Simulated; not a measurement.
The same path of AlH$_{6}$N (8 atoms, charge 0, multiplicity 1) was run 3 times with different band settings. Lost on the way: Al1–H2, N5–H8. Made: H2–H8.

Computed with RKS B3LYP-D4/cc-pVDZ.

Relaxed end points:

```xyz
8
Properties=species:S:1:pos:R:3
Al 0.022 -0.021 0.158
H 0.100 0.814 1.526
H 1.347 -0.092 -0.746
H -1.396 -0.092 -0.591
N 0.068 -1.972 0.960
H -0.191 -2.679 0.265
H 0.998 -2.224 1.306
H -0.579 -2.080 1.746
```

```xyz
8
Properties=species:S:1:pos:R:3
Al 0.148 -0.571 -0.918
H -0.380 -0.631 3.581
H 1.515 0.132 -1.304
H -1.252 -0.279 -1.602
N 0.186 -1.782 0.404
H -0.610 -2.331 0.720
H 1.023 -2.086 0.896
H -0.261 -0.798 2.845
```

Common settings: spring 5.0 eV/Å²; optimiser quadratic models (default); force threshold 0.05 eV/Å; iteration limit 60; end points relaxed.

| run | movable images | climbing image | start path |
| --- | --- | --- | --- |
| 1 | 5 | yes | through a guess of the saddle point |
| 2 | 8 | no | through a guess of the saddle point |
| 3 | 5 | yes | straight line |

Problem. What does each run give, and how far can it be trusted?

Solution. Run 1: converged after 14 iterations, highest image 1.421 eV above the first end. Neighbouring images differ by up to 1.4 eV, so the band resolves the path poorly. A vibrational analysis at the climbing image gives one clearly imaginary mode, 1225i cm⁻¹: a first-order saddle point.
Run 2: converged after 15 iterations, highest image 1.089 eV above the first end. No image climbed, so the highest image needn't sit at the top of the path.
Run 3: converged after 14 iterations, highest image 1.421 eV above the first end. Neighbouring images differ by up to 1.4 eV, so the band resolves the path poorly. Another band between the same ends (5 images) ends at a top of the same energy, where a vibrational analysis finds 1 clearly imaginary mode.
The orbitals stay closed-shell, which can raise the energy where a bond breaks towards radicals; this wasn't checked here.

Wall-clock times: B3LYP-D4/cc-pVDZ relaxation (2 runs, 8 atoms), 43 to 50 s each; B3LYP-D4/cc-pVDZ vibrational analysis, 60 s; B3LYP-D4/cc-pVDZ path search (3 runs, 8 atoms), 2.1 to 3.5 min each. They ran on one thread of Arm Neoverse V1. Launch command: `dft run input.yaml --threads 1 --pin off --max-ram 2048MiB --backend cpu --events-out ev --progress --plain --runs-dir out`. The times give a sense of scale, and aren't a controlled comparison. The hosts were shared, so the times are rough. The program was a development build.
